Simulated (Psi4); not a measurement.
# UMN15/6-311++G(3df,3pd) (sweep point 9) run of AlNH3 (SMILES [NH2][AlH])

Aim: the vertical ionisation energy of AlNH3 at UMN15/6-311++G(3df,3pd) (sweep point 9), from 2 runs. 

Program for the calculation: Psi4 1.11.

### 1 The system as given

AlNH3 has 5 atoms, charge 0, and is taken as a doublet. SMILES: `[NH2][AlH]`. Geometry: relaxed at PBE0-D4/def2-TZVP. This is one conformer, not always the lowest.

Bond lengths: N1–Al2 1.774 Å, N1–H3 1.007 Å, N1–H4 1.009 Å, Al2–H5 1.604 Å. Angles: N1–Al2–H5 115.7°, Al2–N1–H3 125.4°, Al2–N1–H4 124.3°, H3–N1–H4 110.2°.

### 2 A single-point energy at UMN15/6-311++G(3df,3pd) (sweep point 9)

File job.py:

```python
import psi4

psi4.set_memory('1600 MB')
psi4.set_num_threads(1)
psi4.set_output_file('alh3n.out', False)

geom = psi4.geometry("""
0 2
N     -0.116600    -0.660800     0.175100
Al     0.836600     0.833900     0.120800
H      0.148500    -1.505300     0.655500
H     -1.010300    -0.782800    -0.277400
H      0.191800     2.041400    -0.715400
symmetry c1
""")

options = {'basis': '6-311++G(3df,3pd)', 'reference': 'uks', 'puream': True, 'scf_type': 'pk', 'dft_radial_points': 99, 'dft_spherical_points': 590, 'maxiter': 100}
psi4.set_options(options)

E, wfn = psi4.energy('mn15', molecule=geom, return_wfn=True)
print(f'total energy {E:.8f} hartree = {E * 27.211386:.5f} eV')
```

Started as:

```sh
$ python job.py
```

alh3n.out:

```text
[...]
  Running in c1 symmetry.
[...]
  Nuclear repulsion =   46.235092034097001
[...]
  Multiplicity = 2
[...]
  Nalpha       = 12
  Nbeta        = 11
[...]
    Number of basis functions: 140
[...]
   @UKS iter   1:  -298.48062901040015   -3.09965e-01   6.70078e-03 ADIIS/DIIS
[...]
   @UKS iter   9:  -298.83640761869174   -7.33310e-08   4.57628e-07 DIIS
[...]
   @S^2 Observed:                7.518626299E-01
[...]
    Orbital Energies [Eh]
    ---------------------
    Alpha Occupied:
       1A    -55.215887     2A    -14.063774     3A     -4.040992
       4A     -2.726928     5A     -2.724517     6A     -2.719278
       7A     -0.870604     8A     -0.518919     9A     -0.476350
      10A     -0.369092    11A     -0.310851    12A     -0.206346
    Alpha Virtual:
      13A     -0.027226    14A      0.021009    15A      0.047670
      16A      0.058834    17A      0.072309    18A      0.080144
      19A      0.081002    20A      0.089853    21A      0.123682
      22A      0.136402    23A      0.148938    24A      0.167505
      25A      0.182098    26A      0.194731    27A      0.203290
[...]
  @UKS Final Energy:  -298.83640761869174
   => Energetics <=
    Nuclear Repulsion Energy =             46.2350920340970006
    One-Electron Energy =                -505.3752441590230546
    Two-Electron Energy =                 175.4979084799998645
    DFT Exchange-Correlation Energy =     -15.1941639737656278
    Empirical Dispersion Energy =           0.0000000000000000
    VV10 Nonlocal Energy =                  0.0000000000000000
    Total Energy =                       -298.8364076186917941
[...]
 Multipole Moments:
 ------------------------------------------------------------------------------------
     Multipole            Electronic (a.u.)      Nuclear  (a.u.)        Total (a.u.)
 ------------------------------------------------------------------------------------
 L = 1.  Multiply by 2.5417464519 to convert [e a0] to [Debye]
 Dipole X            :          2.2421877           -2.2703034           -0.0281157
 Dipole Y            :          1.1486500           -1.5586141           -0.4099641
 Dipole Z            :          0.8038744           -0.6584655            0.1454090
 Magnitude           :                                                    0.4358954
[...]
```

The script printed:

```text
total energy -298.83640762 hartree = -8131.75284 eV
```

Run time: 84 s. Hardware: 1 thread of Intel Xeon Platinum 8259CL at 2.50GHz (Skylake/Cascade Lake), shared host; peak memory 1.1 GiB.

### 3 The singlet cation at the same level

File calc.py:

```python
import psi4

psi4.set_memory('1600 MB')
psi4.set_num_threads(1)
psi4.core.set_output_file('alh3n.out', False)

geom = psi4.geometry("""
1 1
N     -0.116600    -0.660800     0.175100
Al     0.836600     0.833900     0.120800
H      0.148500    -1.505300     0.655500
H     -1.010300    -0.782800    -0.277400
H      0.191800     2.041400    -0.715400
units angstrom
symmetry c1
""")

psi4.set_options({
    'basis': '6-311++G(3df,3pd)',
    'puream': True,
    'scf_type': 'pk',
    'dft_radial_points': 99,
    'dft_spherical_points': 590,
})

e, wfn = psi4.energy('mn15', molecule=geom, return_wfn=True)
print(f'total energy {e:.8f} hartree = {e * 27.211386:.5f} eV')
```

Started as:

```sh
$ python calc.py
```

alh3n.out:

```text
[...]
  Running in c1 symmetry.
[...]
  Nuclear repulsion =   46.235092034097001
[...]
  Multiplicity = 1
[...]
  Nalpha       = 11
  Nbeta        = 11
[...]
    Number of basis functions: 140
[...]
   @RKS iter   1:  -298.22008660380305   -4.94226e-02   6.43576e-03 DIIS/ADIIS
[...]
   @RKS iter   9:  -298.55393458406098   -1.96873e-07   5.73382e-07 DIIS
[...]
    Orbital Energies [Eh]
    ---------------------
    Doubly Occupied:
       1A    -55.533538     2A    -14.284914     3A     -4.353473
       4A     -3.038691     5A     -3.037803     6A     -3.029365
       7A     -1.083803     8A     -0.727881     9A     -0.703737
      10A     -0.604956    11A     -0.525496
[...]
  @RKS Final Energy:  -298.55393458406098
   => Energetics <=
    Nuclear Repulsion Energy =             46.2350920340970006
    One-Electron Energy =                -499.3258385874405576
    Two-Electron Energy =                 169.5831802240733737
    DFT Exchange-Correlation Energy =     -15.0463682547908082
    Empirical Dispersion Energy =           0.0000000000000000
    VV10 Nonlocal Energy =                  0.0000000000000000
    Total Energy =                       -298.5539345840609826
[...]
 Multipole Moments:
 ------------------------------------------------------------------------------------
     Multipole            Electronic (a.u.)      Nuclear  (a.u.)        Total (a.u.)
 ------------------------------------------------------------------------------------
 L = 1.  Multiply by 2.5417464519 to convert [e a0] to [Debye]
 Dipole X            :          3.3120743           -2.2703034            1.0417709
 Dipole Y            :          2.0696802           -1.5586141            0.5110661
 Dipole Z            :          1.0406026           -0.6584655            0.3821372
 Magnitude           :                                                    1.2216808
[...]
```

The script printed:

```text
total energy -298.55393458 hartree = -8124.06636 eV
```

Wall time 63 s (1 thread of Intel Xeon Platinum 8259CL at 2.50GHz (Skylake/Cascade Lake), shared host); peak memory 1.1 GiB.

### 4 Outcome

Level: UMN15/6-311++G(3df,3pd) (sweep point 9).

| quantity | value |
| --- | --- |
| doublet AlNH3: total energy | -298.83641 Eh |
| doublet AlNH3: dipole moment | 1.11 D |
| doublet AlNH3: HOMO energy (highest over α and β) | -5.61 eV |
| doublet AlNH3: LUMO energy (lowest over α and β) | -1.61 eV |
| doublet AlNH3: ⟨S²⟩ | 0.752 |
| singlet cation: total energy | -298.55393 Eh |
| singlet cation: HOMO energy | -14.30 eV |
| singlet cation: LUMO energy | -9.40 eV |
| singlet cation: HOMO–LUMO gap | 4.89 eV |
| vertical ionisation energy (to the singlet cation) | 7.686 eV |

In words: The vertical ionisation energy comes to 7.69 eV (742 kJ/mol). Only the singlet of the ionised species was computed; a triplet could lie lower.
